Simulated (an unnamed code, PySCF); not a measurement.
System: CH4BO3, net charge 0, doublet state. It need not be the lowest isomer of its formula. SMILES: COB([O])O
Structure (B3LYP-D3(BJ)/def2-TZVP (unnamed code) minimum search):
```xyz
9

C     -1.6129     0.8370     0.4564
O     -0.8530    -0.3606     0.2881
B      0.4343    -0.3084    -0.1181
O      1.1457    -1.4737    -0.2730
O      1.0782     0.8751    -0.3885
H     -1.1594     1.4840     1.2090
H     -1.6895     1.3855    -0.4838
H     -2.6063     0.5393     0.7848
H      1.9942     0.7843    -0.6701
```
Charge 0, spin multiplicity 2.


Quantity: enthalpy of formation at 298 K (from the atomisation energy, B3LYP-D3(BJ)/def2-TZVP harmonic zero-point and thermal terms from PySCF, and the atoms' enthalpies of formation in the G2/97 table, which holds older values for B and Si; no spin-orbit terms, and no core term in the frozen-core levels), in eV. Correlated levels leave the core frozen unless marked. Open shells are spin-unrestricted. No spin-orbit coupling. No relativistic terms. The coupled-cluster limit lacks core correlation, which all-electron functionals hold. Basis-set limits of correlation are two-point, X^-3; Hartree-Fock from the larger set. [CCSD(T)-MP2]/basis is that difference in the basis named.

```json
[
 {"level": "B97M-V/def2-TZVPD", "program": "unnamed code", "enthalpy of formation at 298 K (eV)": "-7.14", "minus last row": "-0.15"},
 {"level": "B3LYP/def2-TZVPD", "program": "unnamed code", "enthalpy of formation at 298 K (eV)": "-6.84", "minus last row": "0.15"},
 {"level": "B2GP-PLYP-D4/def2-TZVPD", "program": "unnamed code + dftd4", "enthalpy of formation at 298 K (eV)": "-6.59", "minus last row": "0.40"},
 {"level": "B2PLYP/def2-TZVPD", "program": "unnamed code", "enthalpy of formation at 298 K (eV)": "-6.65", "minus last row": "0.34"},
 {"level": "SCS-MP2/STO-3G", "program": "unnamed code", "enthalpy of formation at 298 K (eV)": "-3.56", "minus last row": "3.43"},
 {"level": "RI-MP2/CBS(cc-pVTZ,cc-pVQZ)+[CCSD(T)-MP2]/cc-pVDZ", "program": "unnamed code", "enthalpy of formation at 298 K (eV)": "-7.11", "minus last row": "-0.12"},
 {"level": "CCSD(T)/CBS(cc-pVTZ,cc-pVQZ)", "program": "unnamed code", "enthalpy of formation at 298 K (eV)": "-6.99", "minus last row": "0.00"}
]
```
